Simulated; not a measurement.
# Na+ + FLi (NaLiF+): an exchange reaction of three atoms

A grid of calculations on Na+ + FLi (the system Na + FLi), charge +1, to see where the energy is lowest and how it rises around there.

The runs use an electronic-structure code; RKS CAM-B3LYP-D4/def2-TZVPD.

## Step 1: Reference run: LiF, relaxed

input.yaml

```yaml
crystal:
  periodic: [false, false, false]
  atoms:
    - { symbol: F, position_ang: [0.0, 0.0, 0.0] }
    - { symbol: Li, position_ang: [1.88, 0.0, 0.0] }
basis:
  gaussian: { orbitals: def2-TZVPD }
hamiltonian:
  xc: { name: CAM-B3LYP }
  dispersion: d4
output:
  forces: true
relax:
  f_tol: 0.003
  max_steps: 120
```

The run is started by

```sh
dft run input.yaml --threads 1 --pin off --max-ram 2560MiB --backend cpu --events-out ev --progress --plain --runs-dir out
```

What it wrote, cut to the lines that bear on the results:

```text
Warning: RAYON_NUM_THREADS=1 ignored (pool sized by the plan → 1); use --threads N
[...]
Functional definition: CAM-B3LYP
[...]
362 factors; their error is unknown
159 factors; integrals over basis functions are off by at most 1.2e-5 eV
[...]
mean field -2923.07444512 eV, -107.4210045272 hartree, gradient 2.3e-5 eV, S^2 0.000000; 0 other end points of the search recorded, 0 dependent functions left out
[...]
reference -2923.07454695 eV, -107.4210082692 hartree; 6, 6 occupied and 51, 51 virtual orbitals, 362 factors
relax step   1: F+E_penalty+E_count = -2923.08004435 eV  Δ(F+E_penalty+E_count) = +0.000e0 eV  max|allowed force component| = 2.363e0 eV/Å  Δτ_max = 0.0000 Å  (25 SCF iters, accepted)
[...]
relax step   5: F+E_penalty+E_count = -2923.56120806 eV  Δ(F+E_penalty+E_count) = -2.405e-3 eV  max|allowed force component| = 2.552e-2 eV/Å  Δτ_max = 0.0081 Å  (27 SCF iters, accepted)
[...]
relax step   6: F+E_penalty+E_count = -2923.56122863 eV  Δ(F+E_penalty+E_count) = -2.057e-5 eV  max|allowed force component| = 2.620e-3 eV/Å  Δτ_max = 0.0009 Å  (19 SCF iters, accepted)
362 factors; their error is unknown
159 factors; integrals over basis functions are off by at most 9.6e-6 eV
[...]
mean field -2923.55561363 eV, -107.4386871437 hartree, gradient 4.8e-5 eV, S^2 0.000000; 1 other end points of the search recorded, 0 dependent functions left out
[...]
reference -2923.55570761 eV, -107.4386905976 hartree; 6, 6 occupied and 51, 51 virtual orbitals, 362 factors
Total energy: -2923.56132261 eV, -107.4388969449 hartree
Atom 0 at     0.158303    -0.000000    -0.000000 Å, force    -0.002620    -0.000000     0.000000 eV/Å
Atom 1 at     1.721697     0.000000     0.000000 Å, force     0.002620     0.000000    -0.000000 eV/Å
Dipole moment:     1.297523     0.000000    -0.000000 e Å
```

It took 3.6 s on 1 thread of Arm Neoverse V2, shared host; peak memory 0.094 GiB.

The steps of the relaxation:

| step | energy from step 1 (eV) | largest force component (eV/Å) |
| --- | --- | --- |
| 1 | 0.0000 | 2.3634 |
| 2 | -0.3701 | 1.5003 |
| 3 | -0.3868 | 2.0573 |
| 4 | -0.4788 | 0.2682 |
| 5 | -0.4812 | 0.0255 |
| 6 | -0.4812 | 0.0026 |

The bond:

| bond | before (Å) | after (Å) | change (Å) |
| --- | --- | --- | --- |
| F1–Li2 | 1.880 | 1.563 | -0.317 |

## Step 2: Setting up the map

The axes are (1) distance Na1–F2: 17 values from 1.808 to 4.208 Å; (2) distance F2–Li3: 17 values from 1.504 to 3.904 Å.

Nothing else is relaxed (the angle Na1–F2–Li3 is fixed at 140 degrees). Energies count from Na with charge +1 far from the relaxed FLi (each part in its own basis). Points are written as (first, second).

Of the runs on the grid, 3 are shown in the steps below; the others differ only in the two coordinates.

## Step 3: The run at (4.015 Å, 2.979 Å)

input.yaml

```yaml
crystal:
  periodic: [false, false, false]
  atoms:
    - { symbol: Na, position_ang: [-4.015, 0.0, 0.0] }
    - { symbol: F, position_ang: [0.0, 0.0, 0.0] }
    - { symbol: Li, position_ang: [2.282046, 1.914864, 0.0] }
total_charge: 1
basis:
  gaussian: { orbitals: def2-TZVPD }
hamiltonian:
  xc: { name: CAM-B3LYP }
  dispersion: d4
output:
  forces: true
```

The run is started by

```sh
dft run input.yaml --threads 1 --pin off --max-ram 2560MiB --backend cpu --events-out ev --progress --plain --runs-dir out
```

What it wrote, cut to the lines that bear on the results:

```text
Warning: RAYON_NUM_THREADS=1 ignored (pool sized by the plan → 1); use --threads N
[...]
[... 1 set-up line as earlier in the session ...]
[...]
680 factors; their error is unknown
290 factors; integrals over basis functions are off by at most 3.8e-5 eV
[...]
mean field -7332.00572237 eV, -269.4462404851 hartree, gradient 5.4e-5 eV, S^2 0.000000; 0 other end points of the search recorded, 0 dependent functions left out
[...]
reference -7332.00584935 eV, -269.4462451515 hartree; 11, 11 occupied and 81, 81 virtual orbitals, 680 factors
Total energy: -7332.04853913 eV, -269.4478139721 hartree
Atom 0 at    -4.015000     0.000000     0.000000 Å, force     0.584424    -0.065718    -0.000000 eV/Å
Atom 1 at     0.000000     0.000000     0.000000 Å, force     0.422367     1.026139     0.000000 eV/Å
Atom 2 at     2.282046     1.914864     0.000000 Å, force    -1.006791    -0.960421     0.000000 eV/Å
Dipole moment:    -0.173765     1.497679    -0.000000 e Å
```

It took 1.9 s on 1 thread of Arm Neoverse V2, shared host; peak memory 0.14 GiB.

That is 159 kJ/mol from the zero.

## Step 4: Grid point (2.080 Å, 1.665 Å)

input.yaml

```yaml
crystal:
  periodic: [false, false, false]
  atoms:
    - { symbol: Na, position_ang: [-2.08, 0.0, 0.0] }
    - { symbol: F, position_ang: [0.0, 0.0, 0.0] }
    - { symbol: Li, position_ang: [1.275464, 1.070241, 0.0] }
total_charge: 1
basis:
  gaussian: { orbitals: def2-TZVPD }
hamiltonian:
  xc: { name: CAM-B3LYP }
  dispersion: d4
output:
  forces: true
```

The run is started by

```sh
dft run input.yaml --threads 1 --pin off --max-ram 2560MiB --backend cpu --events-out ev --progress --plain --runs-dir out
```

What it wrote, cut to the lines that bear on the results:

```text
Warning: RAYON_NUM_THREADS=1 ignored (pool sized by the plan → 1); use --threads N
[...]
[... 1 set-up line as earlier in the session ...]
[...]
680 factors; their error is unknown
290 factors; integrals over basis functions are off by at most 2.9e-5 eV
[...]
mean field -7335.76202302 eV, -269.5842819880 hartree, gradient 4.7e-5 eV, S^2 0.000000; 0 other end points of the search recorded, 0 dependent functions left out
[...]
reference -7335.76212266 eV, -269.5842856494 hartree; 11, 11 occupied and 81, 81 virtual orbitals, 680 factors
Total energy: -7335.77705427 eV, -269.5848343760 hartree
Atom 0 at    -2.080000     0.000000     0.000000 Å, force     0.273318    -0.204672     0.000000 eV/Å
Atom 1 at     0.000000     0.000000     0.000000 Å, force    -0.218497     0.584446    -0.000000 eV/Å
Atom 2 at     1.275464     1.070241     0.000000 Å, force    -0.054820    -0.379774    -0.000000 eV/Å
Dipole moment:     0.033537     0.769205     0.000000 e Å
```

Run time: 1.9 s. Hardware: 1 thread of Arm Neoverse V2, shared host; peak memory 0.15 GiB.

On the map this point reads −201 kJ/mol.

## Step 5: Grid point (2.783 Å, 3.711 Å)

input.yaml

```yaml
crystal:
  periodic: [false, false, false]
  atoms:
    - { symbol: Na, position_ang: [-2.783, 0.0, 0.0] }
    - { symbol: F, position_ang: [0.0, 0.0, 0.0] }
    - { symbol: Li, position_ang: [2.842791, 2.385385, 0.0] }
total_charge: 1
basis:
  gaussian: { orbitals: def2-TZVPD }
hamiltonian:
  xc: { name: CAM-B3LYP }
  dispersion: d4
output:
  forces: true
```

The run is started by

```sh
dft run input.yaml --threads 1 --pin off --max-ram 2560MiB --backend cpu --events-out ev --progress --plain --runs-dir out
```

What it wrote, cut to the lines that bear on the results:

```text
Warning: RAYON_NUM_THREADS=1 ignored (pool sized by the plan → 1); use --threads N
[...]
[... 1 set-up line as earlier in the session ...]
[...]
680 factors; their error is unknown
290 factors; integrals over basis functions are off by at most 4.0e-5 eV
[...]
mean field -7332.43150416 eV, -269.4618876772 hartree, gradient 3.6e-5 eV, S^2 0.000000; 0 other end points of the search recorded, 0 dependent functions left out
[...]
reference -7332.43162863 eV, -269.4618922516 hartree; 11, 11 occupied and 81, 81 virtual orbitals, 680 factors
Total energy: -7332.48206368 eV, -269.4637457055 hartree
Atom 0 at    -2.783000     0.000000     0.000000 Å, force     1.377643    -0.097253    -0.000000 eV/Å
Atom 1 at     0.000000     0.000000     0.000000 Å, force    -0.890077     0.601577     0.000000 eV/Å
Atom 2 at     2.842791     2.385385     0.000000 Å, force    -0.487566    -0.504324     0.000000 eV/Å
Dipole moment:     1.152945     1.974534     0.000000 e Å
```

Run time: 2 s. Hardware: 1 thread of Arm Neoverse V2, shared host; peak memory 0.14 GiB.

On the map this point reads 117 kJ/mol.

## Step 6: Energy over the grid

289 points were computed. Energies in kJ/mol, from Na with charge +1 far from the relaxed FLi (each part in its own basis); the table lists every other line.

```tsv
distance F2–Li3 (Å) ↓, distance Na1–F2 (Å) →	1.808	1.969	2.204	2.479	2.783	3.111	3.459	3.826	4.208
3.904	42	29	48	86	129	170	207	237	262
3.522	21	8	25	63	103	143	178	207	231
3.155	−4	−19	−3	32	71	109	142	169	191
2.807	−37	−53	−38	−5	30	66	97	123	144
2.479	−75	−93	−81	−51	−18	16	45	69	89
2.175	−116	−136	−126	−98	−67	−36	−10	12	29
1.900	−157	−178	−171	−145	−116	−88	−64	−44	−28
1.665	−178	−200	−195	−171	−146	−120	−97	−79	−65
1.504	−165	−188	−184	−162	−138	−114	−93	−76	−63
```

The largest force on an atom (eV/Å) at each point:

```
distance F2–Li3 (Å) ↓, distance Na1–F2 (Å) →  1.808  1.969  2.204  2.479  2.783  3.111  3.459  3.826  4.208
                                       3.904   2.42   0.56   1.31   1.51   1.41   1.20   0.97   0.77   0.76
                                       3.522   2.60   0.75   1.25   1.45   1.35   1.15   0.93   0.94   0.98
                                       3.155   2.85   1.01   1.18   1.37   1.29   1.11   1.16   1.21   1.25
                                       2.807   3.17   1.34   1.21   1.28   1.37   1.43   1.49   1.54   1.59
                                       2.479   3.44   1.64   1.46   1.54   1.62   1.70   1.78   1.85   1.90
                                       2.175   3.79   1.98   1.69   1.77   1.85   1.94   2.03   2.11   2.17
                                       1.900   3.70   1.89   1.55   1.64   1.75   1.85   1.93   2.00   2.06
                                       1.665   2.66   0.76   0.85   0.98   0.88   0.76   0.77   0.83   0.89
                                       1.504   2.75   2.17   2.55   2.70   2.49   2.29   2.05   1.86   1.72
```

## Step 7: Summary of results

```
                       quantity                                                                               value
                   lowest point                                                     (2.080 Å, 1.665 Å), −201 kJ/mol
         highest computed point                                     (4.208 Å, 3.904 Å), 464 kJ/mol above the lowest
largest force on an atom (eV/Å)  0.56 at (1.969 Å, 3.904 Å) to 3.83 at (1.808 Å, 2.033 Å); 0.62 at the lowest point
        time for the whole task                                                    9.1 min on 1 thread, shared host
```

**Reading.** The lowest computed point is at (2.080 Å, 1.665 Å), −201 kJ/mol from Na with charge +1 far from the relaxed FLi (each part in its own basis). The highest computed point, (4.208 Å, 3.904 Å), lies 464 kJ/mol above the lowest. Round the minimum the two coordinates are nearly uncoupled. 
